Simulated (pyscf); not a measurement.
Elementary routes open to `[SiH2]=[S]` + `[SH2]` in the gas phase (singlet surface):
A. `[S]=[SiH][SH]` + `[H][H]` (H–Si, H–S broken; S–Si, H–H formed)
B. `[SH][SiH2][SH]` (H–S broken; H–S, S–Si formed)
C. `[SH][SH]` + `[SiH2]` [singlet] (S–Si, H–S broken; S–S, H–S formed)
D. `[SiH3][S][SH]` (H–S broken; S–S, H–Si formed)

Structures and frequencies: ωB97X-D3(BJ)/def2-SVP in PySCF.

Problem. Rank the routes by free-energy barrier at 900 K, lowest first, for ωB97M-D3(BJ)/def2-TZVP energies (ideal gas, 1 atm, RRHO with modes under 100 cm⁻¹ raised to 100, one conformer, R ln 2 for chiral ones without a mode under 150 cm⁻¹).

Solution. B (1.17 eV), A (2.01 eV), D (3.47 eV), C (3.52 eV)

Route B is the fastest of these, ahead of the next by 0.84 eV. The most stable products are those of A (ΔG = -0.53 eV), whose barrier is 0.84 eV higher: the kinetic and the thermodynamic product differ. At 298 K B is still the fastest. A: On the reactant side the descent ends in an adduct with a S–Si contact, 0.59 eV under the separated species and 1.13 eV under the saddle at ωB97X-D3(BJ)/def2-TZVP. B: On the reactant side the descent ends in an adduct with a S–Si contact, 0.59 eV under the separated species and 0.27 eV under the saddle at ωB97X-D3(BJ)/def2-TZVP. C: On the product side the descent ends in an adduct with a S–Si contact, 1.04 eV under the separated species and 1.13 eV under the saddle at ωB97X-D3(BJ)/def2-TZVP. Only these routes are compared; each barrier is that of the saddle found, and lower ones may exist. One closed-shell reference is unstable to symmetry breaking; treat the single-reference values with care.
